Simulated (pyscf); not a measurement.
Elementary routes open to NH₃ + HO–SiH: [singlet] in the gas phase (singlet surface):
A. H₂N–Si:–OH [singlet] + H₂ (H–Si, H–N broken; N–Si, H–H formed)
B. H₂N–SiH₂–OH (H–N broken; H–Si, N–Si formed)
C. O=SiH₂ + NH₃ (H–O, H–N broken; H–Si, H–N formed)

Single points on ωB97X-D3(BJ)/def2-SVP structures (PySCF, gas phase).

**Question.** Rank the routes by free-energy barrier at 600 K, lowest first, for ωB97M-D3(BJ)/def2-TZVP energies (ideal gas, 1 atm, RRHO with modes under 100 cm⁻¹ raised to 100, one conformer, R ln 2 for chiral ones without a mode under 150 cm⁻¹).

**Answer.** A (31.1 kcal/mol), B (37.9 kcal/mol), C (47.2 kcal/mol)

Route A is the fastest of these, ahead of the next by 6.8 kcal/mol. The most stable products are those of B (ΔG = -37.5 kcal/mol), whose barrier is 6.8 kcal/mol higher: the kinetic and the thermodynamic product differ. At 1200 K A is still the fastest. A: On the reactant side the descent ends in an adduct with a N–Si contact (not fully relaxed), 20.0 kcal/mol under the separated species and 32.0 kcal/mol under the saddle at ωB97X-D3(BJ)/def2-TZVP. B: On the reactant side the descent ends in an adduct with a N–Si contact, 20.1 kcal/mol under the separated species and 36.7 kcal/mol under the saddle at ωB97X-D3(BJ)/def2-TZVP. C: On the reactant side the descent ends in a bound adduct, 10.2 kcal/mol under the separated species and 35.7 kcal/mol under the saddle at ωB97X-D3(BJ)/def2-TZVP. On the product side the descent ends in a complex, 5.3 kcal/mol under the separated species and 30.6 kcal/mol under the saddle at ωB97X-D3(BJ)/def2-TZVP. Under all of these lies the exit to H₂N–SiH: [singlet] + H₂O (highest point, the separated products, at +3.9 kcal/mol at ωB97M-D3(BJ)/def2-TZVP). Only these routes are compared; each barrier is that of the saddle found, and lower ones may exist.
